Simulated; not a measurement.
# AlPH (quartet): trial inputs and their diagnosis at distance P2–H3 = 1.129 Å

3 inputs are run for AlPH (quartet) as typed; the log has to tell whether the result can be used and what must change.

Computed with an electronic-structure code, Gaussian basis. Level: the settings change from run to run.

12 further runs of the same task are left out: 10 that didn't finish, 2 set aside as unsound or not needed.

**1. The geometry**

The geometry derives from a PBE0/def2-TZVP stationary point (not a proven minimum). One bond is set to the value named and the two fragments are kept rigid.

3 atoms, charge 0, spin multiplicity 4.

Atoms are counted from 1 here; the program's logs count them from 0.

Bond lengths: Al1–P2 2.392 Å, P2–H3 1.129 Å. Angles: Al1–P2–H3 98.4°.

**2. Input 1**

in.yaml reads:

```yaml
crystal:
  periodic: [false, false, false]
  atoms:
    - {symbol: Al, position_ang: [0.000000, 0.039896, 1.299583]}
    - {symbol: P, position_ang: [0.000000, -0.068591, -1.089636]}
    - {symbol: H, position_ang: [0.000000, 1.039817, -1.304282]}
basis:
  gaussian: {orbitals: "6-31G*"}
magnetization: {spin_polarized: false, initial_magnetization: 3}
hamiltonian: {xc: pbe}
correlation: {method: fic_mrcisd_q, electrons: valence, active_space: {window: {electrons: 5, orbitals: 5}}}
```

Started as:

```console
dft run in.yaml --threads 1 --pin off --events-out ev --progress --plain --max-ram 2393MiB
```

The log of the run:

```text
Error: invalid value for `correlation.active_space`: it starts from restricted Hartree–Fock orbitals; set hamiltonian.xc: hf without magnetization.spin_polarized
```

Run time: 0.03 s. Hardware: 1 thread of Arm Neoverse V2, shared host.

What is wrong: The run was refused. An active space is asked on a functional's orbitals. Fix: start from Hartree-Fock.

**3. Input 2**

in.yaml reads:

```yaml
crystal:
  periodic: [false, false, false]
  atoms:
    - {symbol: Al, position_ang: [0.000000, 0.039896, 1.299583]}
    - {symbol: P, position_ang: [0.000000, -0.068591, -1.089636]}
    - {symbol: H, position_ang: [0.000000, 1.039817, -1.304282]}
basis:
  gaussian: {orbitals: 6-31G}
magnetization: {spin_polarized: false, initial_magnetization: 3}
hamiltonian: {xc: {name: B3LYP}}
correlation: {method: CCSDT(Q), electrons: outside_noble_gas}
scf: {omitted_lower_state_checks: [cluster_reference]}
```

The command is unchanged.

The log of the run:

```text
Error: YAML parse error: error: line 11 column 23: unknown variant `CCSDT(Q)`, expected one of mp2, rpa, ccsd, ccsd_t, bccd, bccd_t, ccsdt, ccsdt_q, ccsdt_q_b, ccsdtq, fci, sc_nevpt2, fic_nevpt4_sd, fic_mrcisd_q, fic_mrcisd_q_relaxed
  --> <input>:11:23
   |
 9 | magnetization: {spin_polarized: false, initial_magnetization: 3}
10 | hamiltonian: {xc: {name: B3LYP}}
11 | correlation: {method: CCSDT(Q), electrons: outside_noble_gas}
   |                       ^ unknown variant `CCSDT(Q)`, expected one of mp2, rpa, ccsd, ccsd_t, bccd, bccd_t, ccsdt, ccsdt_q, ccsdt_q_b, ccsdtq, fci, sc_nevpt2, fic_nevpt4_sd, fic_mrcisd_q, fic_mrcisd_q_relaxed
12 | scf: {omitted_lower_state_checks: [cluster_reference]}
   |
```

It took 0.03 s on 1 thread of Arm Neoverse V2, shared host.

What is wrong: The run was refused. The method's name isn't one that the program knows. Fix: name one from the list in the message.

**4. Input 3**

in.yaml reads:

```yaml
crystal:
  periodic: [false, false, false]
  atoms:
    - {symbol: Al, position_ang: [0.000000, 0.039896, 1.299583]}
    - {symbol: P, position_ang: [0.000000, -0.068591, -1.089636]}
    - {symbol: H, position_ang: [0.000000, 1.039817, -1.304282]}
basis:
  gaussian: {orbitals: 6-31G}
magnetization: {spin_polarized: false, initial_magnetization: 4}
correlation: {method: ccsdt_q, electrons: outside_noble_gas, diis_vectors: 4}
scf: {lower_state_search: full}
```

Launched as before.

The log of the run:

```text
Error: a molecule whose nuclei and cores have a total charge of 29 cannot have a net charge of 0 together with 4 unpaired electrons
```

Run time: 0.03 s. Hardware: 1 thread of Arm Neoverse V2, shared host.

Diagnosis: The run was refused. The number of unpaired electrons doesn't fit the electron count. To mend it, make charge and initial_magnetization agree.

**5. Summary**

```tsv
input	level	ended	cause	time
1	MRCISD+Q(5,5)/6-31G*	refused	an active space is asked on a functional's orbitals	0.03 s
2	'CCSDT(Q)'/6-31G	refused	the method's name isn't one that the program knows	0.03 s
3	CCSDT(Q) on ROHF/6-31G	refused	the number of unpaired electrons doesn't fit the electron count	0.03 s
```

3 refused.
